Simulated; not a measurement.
Born–Oppenheimer molecular dynamics of C$_{3}$H$_{4}$O (8 atoms, charge 0, multiplicity 1). It starts at the highest image of a converged band. Of that band: Neighbouring images differ by up to 2.4 eV, so the band resolves the path poorly. A vibrational analysis at the climbing image gives one clearly imaginary mode, 801i cm⁻¹: a first-order saddle point.

Computed with RKS PBE-D4/STO-3G.

| Item | Value |
| --- | --- |
| ensemble | NVE (velocity Verlet) |
| time step | 0.5 fs |
| steps asked | 200 |
| starting velocities drawn for | 100 K |
| seed | 12438 |

First frame:

```xyz
8
Properties=species:S:1:pos:R:3
O -0.504 1.519 -0.819
C 0.084 0.528 -0.012
C 1.318 0.145 0.740
C 0.268 -0.956 0.077
H -1.371 1.053 -1.154
H -0.003 0.702 1.237
H 0.715 -1.462 -0.794
H -0.415 -1.586 0.670
```

(1) What does the run give?

(2) What happens to the structure?

(3) How do temperature and energy run in time?

Answers

(1) All steps were run.

| Item | Value |
| --- | --- |
| steps done | 200 |
| time covered | 100 fs |
| mean temperature over the second half | 2173 K |
| spread of the potential energy over the second half | 102.1 meV per atom |
| mean potential energy of the second half above the start | -201.1 meV per atom |

The conserved energy stayed within 0.73 meV per atom of its start (net change -0.06 meV per atom), so the integration is sound. The system heated up, since it started high on the potential surface and ran downhill. A run of 0.1 ps of so small a system gives no equilibrium averages. The orbitals stay closed-shell, which can raise the energy where a bond breaks towards radicals; this wasn't checked here. Limits of this set-up: minimal basis.

(2) The step under study would form C2–H6 and break C3–H6. These pairs go: C2–H6 1.26 → 1.89 Å, C3–H6 1.52 → 1.16 Å. In the last frame they stand as before the step (other bonds may differ from the relaxed reactants and products). It ends as one piece, C3H4O. Pairs count as bonded within 1.25 times the sum of covalent radii (0.12 Å more for H–H). This is one draw of velocities; another would differ in detail.

(3) 
```csv
time (fs),T (K),potential energy less start (eV),conserved less start (meV/atom)
0.0,100,0.000,0.00
8.0,50,0.039,0.07
16.0,159,-0.045,0.11
24.0,2384,-1.772,-0.08
32.0,3192,-2.400,-0.15
40.0,1168,-0.827,0.16
48.0,1163,-0.824,0.07
56.0,3530,-2.663,-0.31
64.0,2020,-1.489,0.00
72.0,898,-0.620,-0.21
80.0,2847,-2.130,0.00
88.0,3170,-2.384,-0.42
96.0,709,-0.471,0.13
```

Time of the run: 3.4 min on 1 thread of Arm Neoverse V1, with other jobs on the host, peak memory 0.08 GiB.
